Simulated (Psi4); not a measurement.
# UB3LYP-star/6-311G(d,p) (density fitting) run of C2H3Si (SMILES C#C[SiH2])

Aim: the electrostatic solvation energy at fixed shape (C-PCM, carbon tetrachloride) of C2H3Si at UB3LYP*/6-311G** (density fitting), from 2 runs. 

The calculation is run with Psi4 1.11.

3 further runs of the same task are left out: 1 that didn't finish, 2 set aside as unsound or not needed.

### Step 1. The structure to begin with

C2H3Si: 6 atoms, total charge 0, spin state doublet. As SMILES, `C#C[SiH2]`. Geometry: relaxed at PBE0-D4/def2-TZVP.

Bond lengths: C1–C2 1.210 Å, C2–Si3 1.803 Å, C1–H4 1.066 Å, Si3–H5 1.484 Å, Si3–H6 1.484 Å. Angles: C1–C2–Si3 174.9°, C2–C1–H4 179.3°, C2–Si3–H5 111.4°, C2–Si3–H6 111.4°, H5–Si3–H6 112.5°.

### Step 2. The energy at UB3LYP-star/6-311G(d,p) (density fitting)

The input, job.py:

```python
import psi4

psi4.set_memory('1600 MB')
psi4.set_num_threads(1)
psi4.set_output_file('psi4.out', False)

mol = psi4.geometry("""
0 2
C      1.019700    -1.302300     0.535000
C      0.376000    -0.354500     0.145700
Si    -0.444500     1.136900    -0.449500
H      1.575400    -2.144400     0.879400
H     -1.137600     0.894600    -1.738800
H     -1.346900     1.705600     0.581800
symmetry c1
""")

psi4.set_options({
    'reference': 'uks',
})

e, wfn = psi4.energy("b3lyps/6-311G**", molecule=mol, return_wfn=True)
print(f'total energy {e:.8f} hartree = {e * 27.211386:.5f} eV')
for k, v in sorted(psi4.core.scalar_variables().items()):
    print(f'{k:45s} {v:18.10f}')
```

On the command line:

```
$ python job.py
```

psi4.out:

```text
[...]
  Running in c1 symmetry.
[...]
  Nuclear repulsion =   75.762560947667225
[...]
  Multiplicity = 2
[...]
  Nalpha       = 15
  Nbeta        = 14
[...]
    Number of basis functions: 80
[...]
   @DF-UKS iter   1:  -366.99660813284788   -3.33458e-01   9.39322e-03 DIIS/ADIIS
[...]
   @DF-UKS iter  10:  -367.30106333547502   -3.25850e-08   6.33810e-07 DIIS
[...]
   @S^2 Observed:                7.547237708E-01
[...]
    Orbital Energies [Eh]
    ---------------------
    Alpha Occupied:
       1A    -65.929940     2A    -10.109647     3A    -10.094141
       4A     -5.232477     5A     -3.610911     6A     -3.606076
       7A     -3.605109     8A     -0.741504     9A     -0.572577
      10A     -0.516741    11A     -0.396637    12A     -0.363444
      13A     -0.307696    14A     -0.288097    15A     -0.207498
    Alpha Virtual:
      16A     -0.015581    17A      0.000316    18A      0.030472
      19A      0.052978    20A      0.067367    21A      0.085383
      22A      0.142353    23A      0.145590    24A      0.198784
      25A      0.206110    26A      0.251008    27A      0.354127
[...]
  @DF-UKS Final Energy:  -367.30106333547502
   => Energetics <=
    Nuclear Repulsion Energy =             75.7625609476672253
    One-Electron Energy =                -655.3335870410581947
    Two-Electron Energy =                 240.2013198765910431
    DFT Exchange-Correlation Energy =     -27.9313571186750700
    Empirical Dispersion Energy =           0.0000000000000000
    VV10 Nonlocal Energy =                  0.0000000000000000
    Total Energy =                       -367.3010633354750212
[...]
 Multipole Moments:
 ------------------------------------------------------------------------------------
     Multipole            Electronic (a.u.)      Nuclear  (a.u.)        Total (a.u.)
 ------------------------------------------------------------------------------------
 L = 1.  Multiply by 2.5417464519 to convert [e a0] to [Debye]
 Dipole X            :          1.1841318           -1.0369653            0.1471665
 Dipole Y            :          0.0733462           -0.1861097           -0.1127635
 Dipole Z            :          0.0812134           -0.0285167            0.0526967
 Magnitude           :                                                    0.1927447
[...]
```

The script printed:

```text
total energy -367.30106334 hartree = -9994.77101 eV
CURRENT ENERGY                                   -367.3010633355
CURRENT REFERENCE ENERGY                         -367.3010633355
DD SOLVATION ENERGY                                 0.0000000000
DFT FUNCTIONAL TOTAL ENERGY                      -367.3010633355
DFT TOTAL ENERGY                                 -367.3010633355
DFT VV10 ENERGY                                     0.0000000000
DFT XC ENERGY                                     -27.9313571187
GRID ELECTRONS ALPHA                               14.9999988188
GRID ELECTRONS BETA                                14.0000007605
GRID ELECTRONS TOTAL                               28.9999995793
NUCLEAR REPULSION ENERGY                           75.7625609477
ONE-ELECTRON ENERGY                              -655.3335870411
PCM POLARIZATION ENERGY                             0.0000000000
PE ENERGY                                           0.0000000000
SCF ITERATION ENERGY                             -367.3010633355
SCF ITERATIONS                                     10.0000000000
SCF TOTAL ENERGY                                 -367.3010633355
TWO-ELECTRON ENERGY                               240.2013198766
XC GRID RADIAL POINTS                              75.0000000000
XC GRID SPHERICAL POINTS                          302.0000000000
XC GRID TOTAL POINTS                           130819.0000000000
```

Wall time 4.5 s (1 thread of AMD EPYC 9B45 (Zen 5), shared host); peak memory 0.45 GiB.

### Step 3. The energy at UB3LYP-star/6-311G(d,p) (density fitting, C-PCM carbon tetrachloride)

The input, job.in:

```
memory 1600 mb

molecule m {
  0 2
  C      1.92695373    -2.46099033     1.01100348
  C      0.71053702    -0.66990791     0.27533310
  Si    -0.83998326     2.14842963    -0.84943189
  H      2.97707454    -4.05232870     1.66182515
  H     -2.14975244     1.69054899    -3.28585579
  H     -2.54527212     3.22311688     1.09944266
  units au
  symmetry c1
}

set globals {
  reference uks
  pcm true
}

pcm = {
  Units = Angstrom
  Medium {
    SolverType = CPCM
    Solvent = CCl4
  }
  Cavity {
    Type = GePol
    RadiiSet = UFF
    Scaling = False
    Area = 0.4
    Mode = Implicit
  }
}

E, wfn = energy('b3lyps/6-311G**', return_wfn=True)
```

On the command line:

```
$ psi4 -n 1 job.in job.out
```

job.out:

```text
[...]
  Running in c1 symmetry.
[...]
  Nuclear repulsion =   75.762560992812510
[...]
  Multiplicity = 2
[...]
  Nalpha       = 15
  Nbeta        = 14
[...]
    Number of basis functions: 80
[...]
   @DF-UKS iter   1:  -367.00153882752801   -3.37417e-01   9.33979e-03 DIIS/ADIIS
[...]
   @DF-UKS iter  10:  -367.30313615585777   -2.20932e-08   4.08003e-07 DIIS
[...]
   @S^2 Observed:                7.546181430E-01
[...]
    Orbital Energies [Eh]
    ---------------------
    Alpha Occupied:
       1A    -65.927925     2A    -10.108891     3A    -10.093984
       4A     -5.230373     5A     -3.608821     6A     -3.604004
       7A     -3.602971     8A     -0.742249     9A     -0.570469
      10A     -0.513786    11A     -0.394671    12A     -0.361000
      13A     -0.308636    14A     -0.288936    15A     -0.204985
    Alpha Virtual:
      16A     -0.014717    17A      0.001626    18A      0.033361
      19A      0.056157    20A      0.075730    21A      0.087523
      22A      0.144251    23A      0.147595    24A      0.202453
      25A      0.206259    26A      0.253132    27A      0.355428
[...]
  @DF-UKS Final Energy:  -367.30313615585777
   => Energetics <=
    Nuclear Repulsion Energy =             75.7625609928125101
    One-Electron Energy =                -655.3591024733672157
    Two-Electron Energy =                 240.2277685470965309
    DFT Exchange-Correlation Energy =     -27.9321670223495140
    Empirical Dispersion Energy =           0.0000000000000000
    VV10 Nonlocal Energy =                  0.0000000000000000
    PCM Polarization Energy =              -0.0021962000500277
    Total Energy =                       -367.3031361558577714
[...]
 Multipole Moments:
 ------------------------------------------------------------------------------------
     Multipole            Electronic (a.u.)      Nuclear  (a.u.)        Total (a.u.)
 ------------------------------------------------------------------------------------
 L = 1.  Multiply by 2.5417464519 to convert [e a0] to [Debye]
 Dipole X            :          1.1860036           -1.0369653            0.1490383
 Dipole Y            :          0.0974577           -0.1861097           -0.0886520
 Dipole Z            :          0.0729592           -0.0285167            0.0444425
 Magnitude           :                                                    0.1790160
[...]
```

Wall time 5.7 s (1 thread of AMD EPYC 9B45 (Zen 5), shared host); peak memory 0.46 GiB.

### Step 4. Outcome

Level: UB3LYP*/6-311G** (density fitting).

```
                                                       quantity          value
                                        gas phase: total energy  -367.30106 Eh
                                       gas phase: dipole moment         0.49 D
                  gas phase: HOMO energy (highest over α and β)       -5.65 eV
                   gas phase: LUMO energy (lowest over α and β)       -3.22 eV
                                                gas phase: ⟨S²⟩          0.755
                      C-PCM, carbon tetrachloride: total energy  -367.30314 Eh
                     C-PCM, carbon tetrachloride: dipole moment         0.46 D
C-PCM, carbon tetrachloride: HOMO energy (highest over α and β)       -5.58 eV
 C-PCM, carbon tetrachloride: LUMO energy (lowest over α and β)       -3.15 eV
        C-PCM, carbon tetrachloride: solvent term in the energy    -5.8 kJ/mol
                              C-PCM, carbon tetrachloride: ⟨S²⟩          0.755
               energy change from gas to solvent at fixed shape      -0.056 eV
```

What this shows: The solvent model (C-PCM, carbon tetrachloride) lowers the energy by 0.06 eV (−5.4 kJ/mol) at the same shape. It holds the electrostatic part alone, without cavity or dispersion terms.
